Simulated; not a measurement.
Input for the program: R-CCSD(T)/aug-cc-pVTZ on CH2O (SMILES C=O) with ghost functions, monomers drawn apart or pushed together.

Input:
```yaml
crystal:
  periodic: [false, false, false]
  atoms:
    - {symbol: C, position_ang: [-0.89037016, -0.56201398, 5.05942413]}
    - {symbol: O, position_ang: [-1.76930538, -0.98611155, 4.35402950]}
    - {symbol: H, position_ang: [0.02982722, -0.12453187, 4.63685147]}
    - {symbol: H, position_ang: [-0.97288040, -0.59517509, 6.16050775]}
basis:
  gaussian:
    orbitals: aug-cc-pVTZ
    ghost_atoms:
      - {symbol: O, position_ang: [0.27470414, -0.11455422, 0.53960396]}
      - {symbol: H, position_ang: [-0.46269598, -0.44100008, 1.07826482]}
      - {symbol: H, position_ang: [-0.04261553, -0.11150345, -0.36776118]}
magnetization: {spin_polarized: false}
correlation: {method: ccsd_t, electrons: outside_noble_gas}
scf: {lower_state_search: off}
```

It printed:

```
WARN dft: RAYON_NUM_THREADS=2 ignored (pool sized by the plan → 2); use --threads N
Functional definition: HF
these checks for a lower state are left out or cut short: stability, starts, cluster_reference, orbital_swaps, neighbouring_geometries, increment
integrals: 1.21 GiB planned
1344 factors; integrals over basis functions are off by at most 1.3e-3 eV
mean field: 0.56 GiB planned
mean field evaluation 1: about -3097.7465 eV, gradient 3.2e1 eV
mean field evaluation 2: about -3097.7467 eV, gradient 3.2e1 eV
mean field evaluation 4: about -3099.7298 eV, gradient 2.3e0 eV
mean field evaluation 8: about -3099.7564 eV, gradient 1.4e-1 eV
mean field -3099.75647421 eV, -113.9139493368 hartree, gradient 2.5e-6 eV, S^2 0.000000; 0 other end points of the search recorded, 0 dependent functions left out
2 core orbitals not correlated
reference -3099.75647421 eV, -113.9139493368 hartree; 6, 6 occupied and 222, 222 virtual orbitals, 1344 factors
second order -10.94894856 eV of doubles, -0.00000000 eV of singles
coupled cluster: 3.90 GiB planned
cycle   1  -10.81051940 eV  change    1.4e-1 eV  update   8.3e-2
cycle   2  -11.12173289 eV  change   -3.1e-1 eV  update   2.7e-2
cycle   3  -11.20851243 eV  change   -8.7e-2 eV  update   1.4e-2
cycle   4  -11.19747083 eV  change    1.1e-2 eV  update   3.5e-3
cycle   5  -11.19777770 eV  change   -3.1e-4 eV  update   1.5e-3
cycle   6  -11.19861149 eV  change   -8.3e-4 eV  update   4.9e-4
cycle   7  -11.19844856 eV  change    1.6e-4 eV  update   1.8e-4
cycle   8  -11.19839434 eV  change    5.4e-5 eV  update   5.7e-5
cycle   9  -11.19841007 eV  change   -1.6e-5 eV  update   2.1e-5
cycle  10  -11.19840989 eV  change    1.8e-7 eV  update   5.7e-6
perturbative correction -0.47344647 eV, -0.0173988369 hartree
Total energy: -3111.42833058 eV, -114.3428821468 hartree
Checks for a lower state left out: stability, starts, cluster_reference, orbital_swaps, neighbouring_geometries, increment
```

Self-consistency was reached.

Cost: around 100 core-seconds (rough).
